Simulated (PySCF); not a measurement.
Gas-phase reaction: 4 C + 3 C₄H₈ (1-butene) = 4 C₄H₆ (butadiene)

Computed with PySCF and rigid-rotor harmonic-oscillator thermochemistry at 1 bar. The comparison is the NASA 1993 polynomial table, which mixes measured and estimated data. † marks an energy on the PBE0/def2-TZVP geometry and frequencies. Open shells (unrestricted): C (multiplicity 3); the rest are closed-shell singlets. Spin-orbit splitting is ignored; it lowers the true energy and changes the entropy of C.

PBE0/def2-SVP† gives ΔH°(298 K) = -2494.4 kJ.

Q: What does M06-2X/def2-TZVP† give, and where does the table lie?

A: M06-2X/def2-TZVP†: -2416.0 kJ. Table: -2425.1 kJ.
